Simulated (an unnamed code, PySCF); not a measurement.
Dimer: HF (SMILES F) (first 2 atoms) with HF (SMILES F); geometry from B3LYP-D3(BJ)/def2-TZVP, rigid monomers moved along the line of their centres of mass till H2···F3 is 2.08 Å.
(charge 0, multiplicity 1):
```
atom    x (Å)    y (Å)    z (Å)
----  -------  -------  -------
F     -0.0844   0.7166  -0.1492
H     -0.0478   0.5509   0.7670
F      0.4032  -0.1472   2.6690
H      1.0781  -0.7840   2.6664
```

Interaction energies are E(AB) − E(A) − E(B) at the monomers' geometry in the complex; basis-set methods are counterpoise corrected.

Correlated levels freeze the cores. CBS: X⁻³ extrapolation of the correlation energy, Hartree–Fock from the larger set.

Run with the unnamed code with Gaussian orbitals; PySCF for the dispersion terms.

PBE/def2-TZVPPD gives -179.2 meV for the interaction energy.

Predict the shift from PBE, with its sign, for: PBE-D3(BJ)/def2-TZVPPD, r2SCAN/def2-TZVPPD, B3LYP/def2-TZVPPD, wB97M-V/def2-TZVPPD, MP2/CBS(aug-cc-pVTZ, aug-cc-pVQZ), CCSD(T)/CBS(aug-cc-pVTZ, aug-cc-pVQZ).

PBE-D3(BJ)/def2-TZVPPD -9.0; r2SCAN/def2-TZVPPD -10.0; B3LYP/def2-TZVPPD 9.3; wB97M-V/def2-TZVPPD -0.6; MP2/CBS(aug-cc-pVTZ, aug-cc-pVQZ) 2.2; CCSD(T)/CBS(aug-cc-pVTZ, aug-cc-pVQZ) -1.7 meV. 2 of 6 lie above PBE; the widest gap is to r2SCAN/def2-TZVPPD.
